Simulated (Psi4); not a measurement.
# MgH2 (SMILES [H][Mg][H]) at PBE0/6-311++G(2d,2p) (sweep point 8)

Aim: the energy change on altering one bond length of MgH2 at PBE0/6-311++G(2d,2p) (sweep point 8), from 2 runs. 

The results are computed with Psi4 1.11.

## Step 1: The structure to begin with

MgH2 has 3 atoms, charge 0, and is taken as a singlet. SMILES: `[H][Mg][H]`. Geometry: a GFN2-xTB relaxation, a rough one for these elements and not checked as a minimum.

Bond lengths: Mg1–H2 1.630 Å, Mg1–H3 1.633 Å. Angles: H2–Mg1–H3 179.9°.

## Step 2: A single-point energy at PBE0/6-311++G(2d,2p) (sweep point 8)

input.inp

```
memory 1.6 GB

molecule {
  0 1
  Mg     0.000850     0.000480     0.000960
  H     -0.017730    -0.021700     1.630720
  H      0.016880     0.021220    -1.631680
  symmetry c1
}

set globals {
  basis                6-311++G(2d,2p)
  puream               true
  scf_type             pk
  dft_radial_points    99
  dft_spherical_points 590
}

e_tot = energy('pbe0')
```

On the command line:

```
$ psi4 -n 1 input.inp input.out
```

input.out:

```text
[...]
  Running in c1 symmetry.
[...]
  Nuclear repulsion =    7.946907075330554
[...]
  Multiplicity = 1
[...]
  Nalpha       = 7
  Nbeta        = 7
[...]
    Number of basis functions: 55
[...]
   @RKS iter   1:  -201.06906158172958   -3.65284e-01   7.11459e-03 ADIIS/DIIS
[...]
   @RKS iter   6:  -201.12189025011662   -7.39115e-09   1.35529e-07 DIIS
[...]
    Orbital Energies [Eh]
    ---------------------
    Doubly Occupied:
       1A    -46.902099     2A     -3.137812     3A     -1.864360
       4A     -1.864360     5A     -1.855997     6A     -0.317122
       7A     -0.265992
[...]
  @RKS Final Energy:  -201.12189025011662
   => Energetics <=
    Nuclear Repulsion Energy =              7.9469070753305537
    One-Electron Energy =                -296.5380227395921793
    Two-Electron Energy =                 100.4081459056526882
    DFT Exchange-Correlation Energy =     -12.9389204915076981
    Empirical Dispersion Energy =           0.0000000000000000
    VV10 Nonlocal Energy =                  0.0000000000000000
    Total Energy =                       -201.1218902501166212
[...]
 Multipole Moments:
 ------------------------------------------------------------------------------------
     Multipole            Electronic (a.u.)      Nuclear  (a.u.)        Total (a.u.)
 ------------------------------------------------------------------------------------
 L = 1.  Multiply by 2.5417464519 to convert [e a0] to [Debye]
 Dipole X            :         -0.0052078            0.0025309           -0.0026769
 Dipole Y            :          0.0048715           -0.0024891            0.0023824
 Dipole Z            :         -0.0000000           -0.0000000           -0.0000000
 Magnitude           :                                                    0.0035836
[...]
```

It took 2.5 s on 1 thread of AMD EPYC 9R45 (Zen 5), shared host; peak memory 0.46 GiB.

## Step 3: The distorted shape, same level

h2mg.inp

```
memory 1600 MB

molecule m {
  0 1
  Mg     0.015714     0.018224    -1.302818
  H     -0.017730    -0.021700     1.630720
  H      0.031744     0.038964    -2.935458
  units angstrom
  symmetry c1
}

set globals {
  basis 6-311++G(2d,2p)
  puream true
  scf_type pk
  dft_radial_points 99
  dft_spherical_points 590
}

e_tot, wfn = energy('pbe0', return_wfn=True)
```

On the command line:

```
$ psi4 -n 1 h2mg.inp h2mg.out
```

h2mg.out:

```text
[...]
  Running in c1 symmetry.
[...]
  Nuclear repulsion =    6.169179763085853
[...]
  Multiplicity = 1
[...]
  Nalpha       = 7
  Nbeta        = 7
[...]
    Number of basis functions: 55
[...]
   @RKS iter   1:  -200.98737131418244   -3.41360e-01   6.75063e-03 ADIIS/DIIS
[...]
   @RKS iter   7:  -201.04423056097463   -6.21588e-08   8.41149e-07 DIIS
[...]
    Orbital Energies [Eh]
    ---------------------
    Doubly Occupied:
       1A    -46.976649     2A     -3.204864     3A     -1.930685
       4A     -1.930685     5A     -1.923963     6A     -0.330501
       7A     -0.219343
[...]
  @RKS Final Energy:  -201.04423056097463
   => Energetics <=
    Nuclear Repulsion Energy =              6.1691797630858529
    One-Electron Energy =                -292.2756007993814364
    Two-Electron Energy =                  97.9060004864263647
    DFT Exchange-Correlation Energy =     -12.8438100111054219
    Empirical Dispersion Energy =           0.0000000000000000
    VV10 Nonlocal Energy =                  0.0000000000000000
    Total Energy =                       -201.0442305609746256
[...]
 Multipole Moments:
 ------------------------------------------------------------------------------------
     Multipole            Electronic (a.u.)      Nuclear  (a.u.)        Total (a.u.)
 ------------------------------------------------------------------------------------
 L = 1.  Multiply by 2.5417464519 to convert [e a0] to [Debye]
 Dipole X            :         -0.0430200            0.0212998           -0.0217203
 Dipole Y            :         -2.2984208            1.1243174           -1.1741034
 Dipole Z            :         -0.0000000            0.0000000           -0.0000000
 Magnitude           :                                                    1.1743043
[...]
```

Run time: 2.6 s. Hardware: 1 thread of AMD EPYC 9R45 (Zen 5), shared host; peak memory 0.45 GiB.

## Step 4: Results

Level: PBE0/6-311++G(2d,2p) (sweep point 8).

| quantity | value |
| --- | --- |
| first shape: total energy | -201.12189 Eh |
| first shape: dipole moment | 0.01 D |
| first shape: HOMO energy | -7.24 eV |
| first shape: LUMO energy | -0.63 eV |
| first shape: HOMO–LUMO gap | 6.61 eV |
| distorted shape: total energy | -201.04423 Eh |
| distorted shape: dipole moment | 2.98 D |
| distorted shape: HOMO energy | -5.97 eV |
| distorted shape: LUMO energy | -2.20 eV |
| distorted shape: HOMO–LUMO gap | 3.77 eV |
| energy change with the Mg1–H2 bond stretched from 1.630 to 2.934 Å | 2.113 eV |

**Reading.** One bond (distorted shape) is far stretched, which a spin-restricted single reference describes badly; a broken-symmetry solution may lie lower. With the Mg1–H2 bond stretched from 1.630 to 2.934 Å the energy rises by 2.11 eV (204 kJ/mol). The first shape isn't relaxed at this level, so the change isn't measured from a minimum. A restricted reference can't describe the breaking bond well at this length.
